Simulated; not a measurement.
Input file:

```yaml
crystal:
  periodic: [false, false, false]
  atoms:
    - {symbol: Br, position_ang: [0.000000, 0.000000, 0.000000]}
    - {symbol: H, position_ang: [0.000000, 0.000000, 1.108000]}
basis:
  gaussian: {orbitals: def2-TZVP}
magnetization: {spin_polarized: false}
correlation: {method: ccsd_t, electrons: valence}
charge: 1
```

```sh
$ dft run in.yaml --threads 1 --pin off --events-out ev --progress --plain --max-ram 2393MiB
```

(1) How does this run end?

## Answers

(1) Refused. The input was made wrong on purpose (unknown input key), so the run isn't a sound calculation of what was asked.
```
Error: YAML parse error: error: line 10 column 1: unknown field `charge`, expected one of crystal, accuracy, basis, kpoints, hamiltonian, magnetization, projection, total_charge, correlation, batch, efield, external_charges, scf, relax, neb, saddle, md, ramp, phonons, dielectric, real_time, elastic, magnetic_configurations, gw, evaluate, workflow, output, checkpoint, execution
  --> <input>:10:1
   |
 8 | magnetization: {spin_polarized: false}
 9 | correlation: {method: ccsd_t, electrons: valence}
10 | charge: 1
   | ^ unknown field `charge`, expected one of crystal, accuracy, basis, kpoints, hamiltonian, magnetization, projection, total_charge, correlation, batch, efield, external_charges, scf, relax, neb, saddle, md, ramp, phonons, dielectric, real_time, elastic, magnetic_configurations, gw, evaluate, workflow, output, checkpoint, execution
```

Time and hardware: the CCSD(T)/def2-TZVP run behind this (2 atoms in its input) lasted 0.03 s of wall time on one thread of Arm Neoverse V1. The host was shared with other jobs. The program was a development build.
